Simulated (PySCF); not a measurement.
C4H7F2 (doublet state).
Structure used (GFN2-xTB), in Å, numbered top down from 1:
```xyz
13
C4H7F2 angstrom
C     -1.0144   -0.8343    0.3200
C      0.0110    0.0134   -0.4601
C      1.4306   -0.2579    0.0365
C     -0.3063    1.4611   -0.3309
F     -0.2101    2.0345    0.8788
F     -1.4086    1.9233   -0.9444
H     -0.7908   -1.8895    0.1840
H     -2.0222   -0.6401   -0.0395
H     -0.9666   -0.5982    1.3804
H     -0.0655   -0.2326   -1.5244
H      1.5223    0.0210    1.0836
H      1.6624   -1.3147   -0.0630
H      2.1539    0.3145   -0.5386
```

The hyperfine couplings belong to this conformer and change with its torsions.

As a line formula: `CC(C)[C](F)F` [radical].

Computed, not measured: PySCF 2.14.0, UKS B3LYP, pcH-1 on C F H, non-relativistic, mean-field spin-orbit, GIAO. The structure is a single GFN2-xTB conformer in the gas phase; no vibrational or solvent corrections. The geometry wasn't refined by DFT: couplings that depend on bond lengths, twists or pyramidal angles can differ widely from those at the functional's own minimum. Stability of the SCF solution: not tested.

Principal values of hyperfine tensors in MHz (contact and dipolar terms together), for some of the nuclei:

```json
{"atom": "C4", "isotope": "13C", "A1": "278.55", "A2": "278.91", "A3": "523.28"}
{"atom": "F5", "isotope": "19F", "A1": "14.47", "A2": "39.82", "A3": "660.45"}
{"atom": "F6", "isotope": "19F", "A1": "8.72", "A2": "34.57", "A3": "653.54"}
{"atom": "C2", "isotope": "13C", "A1": "16.29", "A2": "16.55", "A3": "30.38"}
{"atom": "H7", "isotope": "1H", "A1": "11.13", "A2": "13.83", "A3": "19.34"}
{"atom": "C3", "isotope": "13C", "A1": "10.61", "A2": "10.70", "A3": "14.92"}
{"atom": "H10", "isotope": "1H", "A1": "3.22", "A2": "4.75", "A3": "22.45"}
{"atom": "H9", "isotope": "1H", "A1": "-8.04", "A2": "-4.87", "A3": "1.94"}
```

Split each tensor into its isotropic and traceless parts, and turn a_iso into mT with g = 2.0038.

a_iso is a third of the trace, T = A − a_iso, and a(mT) = a(MHz)/(g × 13.996).

```tsv
atom	a_iso (MHz)	a_iso (mT)	T1	T2	T3
C4	360.25	12.845	-81.70	-81.34	163.04
F5	238.25	8.495	-223.77	-198.43	422.20
F6	232.28	8.282	-223.55	-197.70	421.26
C2	21.07	0.751	-4.79	-4.52	9.31
H7	14.76	0.526	-3.64	-0.94	4.57
C3	12.08	0.431	-1.46	-1.38	2.85
H10	10.14	0.362	-6.92	-5.39	12.31
H9	-3.66	-0.130	-4.38	-1.22	5.60
```

What spin density at the nucleus of C2 lies behind its contact coupling (g_N = 1.40482)?

a_FC = 800.24 MHz bohr³ × g_N × ρ(0)/(2S). With a_FC = 21.07 MHz and 2S = 1, ρ(0) = 0.01875 bohr⁻³.

C1 (13C, g_N = 1.40482) isn't in the table. Its spin density at the nucleus is 0.03539 bohr⁻³. What is its contact coupling?

By the same relation, a_FC = 39.8 MHz. Its full tensor has the principal values 34.48, 34.56, 50.33 MHz.

The run took 36 s wall (grids of density and orbitals included) on Arm Neoverse V1, one thread, on a shared host, and the process peaked at 0.86 GiB of memory.
